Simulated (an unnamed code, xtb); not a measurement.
Loss of HF: C2H2F4 → C2HF3 + HF

Species: C2H2F4 (norflurane) `FCC(F)(F)F`, singlet; C2HF3 (trifluoroethylene) `FC=C(F)F`, singlet; HF (hydrogen fluoride), singlet. 

Shapes, held fixed at every level: PBE0-D4/def2-TZVP. Programs: unnamed code, xtb 6.7.1. The zero-point and thermal change to 298 K, harmonic and unscaled (PBE0-D4/def2-TZVP), is -11.0 kJ/mol.

Question: Estimate ΔH(298 K) of this reaction.

Answer: The highest level, CCSD(T)/CBS estimate, gives ΔH(298 K) = +138.5 kJ/mol; the levels span +132.9 to +159.6. The column of differences is taken from that level and isn't an error. No measured value is set beside it here. The CBS estimate extrapolates MP2 from def2-TZVPP and def2-QZVPP and adds CCSD(T) − MP2 in the triple-zeta set, cores frozen. Core time is wall time times threads, on shared x86 and Arm servers, and rough.

| level | kind | ΔH(298 K) (kJ/mol) | less CCSD(T)/CBS estimate | core time (sum over the molecules) |
| --- | --- | --- | --- | --- |
| GFN0-xTB | semi-empirical | +147.8 | +9.3 | – |
| r2SCAN-D4/def2-TZVPP | meta-GGA | +151.8 | +13.3 | 19 s |
| B3LYP-D4/def2-TZVPP | global hybrid | +132.9 | -5.6 | 15 s |
| BHLYP-D4/def2-TZVPP | global hybrid | +154.2 | +15.7 | 11 s |
| wB97X-V/def2-TZVPP | range-separated hybrid | +159.6 | +21.1 | 27 s |
| B2PLYP/def2-TZVPP | double hybrid | +136.6 | -1.9 | 19 s |
| CCSD(T)/def2-TZVPP | coupled cluster or CI | +142.6 | +4.1 | 10 min |
| CCSD/def2-TZVPP | coupled cluster or CI | +145.5 | +7.0 | – |
| CCSD(T)/CBS estimate | coupled cluster or CI | +138.5 | 0.0 | 12 min |

Time and hardware: 1 to 4 threads of Intel Xeon Platinum 8259CL (Skylake/Cascade Lake) or Intel Xeon Platinum 8375C (Ice Lake), where recorded. For example: PBE0-D4/def2-TZVP vibrational analysis in the unnamed code (3 runs, 2 to 8 atoms), 1.2 to 81 s each on 2 to 4 threads. Some hosts were shared, so the times are rough. The unnamed code was a development build.
